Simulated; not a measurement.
A run for the program: R-wB97M-V/def2-TZVPPD on C2H6O (SMILES COC). Files ending in .json are basis or fitting sets from the Basis Set Exchange.

Input:
```yaml
crystal:
  periodic: [false, false, false]
  atoms:
    - {symbol: C, position_ang: [-0.97844503, 0.99296189, 3.41820847]}
    - {symbol: O, position_ang: [0.10176944, 0.12893269, 3.05646030]}
    - {symbol: C, position_ang: [-0.04228860, -1.19450103, 3.57803282]}
    - {symbol: H, position_ang: [-1.04813825, 1.05389393, 4.50625392]}
    - {symbol: H, position_ang: [-1.91970962, 0.62124796, 3.00450067]}
    - {symbol: H, position_ang: [-0.75417480, 1.97198554, 3.00400007]}
    - {symbol: H, position_ang: [-0.10292729, -1.15262050, 4.66751995]}
    - {symbol: H, position_ang: [0.83930865, -1.75265539, 3.27534267]}
    - {symbol: H, position_ang: [-0.93984253, -1.66911819, 3.17253490]}
basis:
  gaussian:
    orbitals: def2-TZVPPD.json
hamiltonian:
  xc: {name: wB97M-V}
scf: {lower_state_search: off}
```

Output:

```
WARN dft: RAYON_NUM_THREADS=1 ignored (pool sized by the plan → 1); use --threads N
Functional definition: wB97M-V
these checks for a lower state are left out or cut short: stability, starts, cluster_reference, orbital_swaps, neighbouring_geometries, increment
integrals: 0.12 GiB planned
886 factors; their error is unknown
integrals: 0.15 GiB planned
302 factors; integrals over basis functions are off by at most 2.2e-5 eV
mean field: 1.26 GiB planned
mean field evaluation 1: about -4215.1081 eV, gradient 3.8e1 eV
mean field evaluation 2: about -4215.9642 eV, gradient 3.5e1 eV
mean field evaluation 4: about -4218.0324 eV, gradient 1.5e0 eV
mean field evaluation 8: about -4218.0219 eV, gradient 6.2e-1 eV
mean field evaluation 16: about -4218.0223 eV, gradient 2.1e-5 eV
mean field -4218.02231295 eV, -155.0094609229 hartree, gradient 5.1e-6 eV, S^2 0.000000; 0 other end points of the search recorded, 0 dependent functions left out
reference -4218.02236394 eV, -155.0094627966 hartree; 13, 13 occupied and 203, 203 virtual orbitals, 886 factors
Total energy: -4218.02236394 eV, -155.0094627966 hartree
Checks for a lower state left out: stability, starts, cluster_reference, orbital_swaps, neighbouring_geometries, increment
```

The run converged.

Cost: very roughly 5 core-seconds.
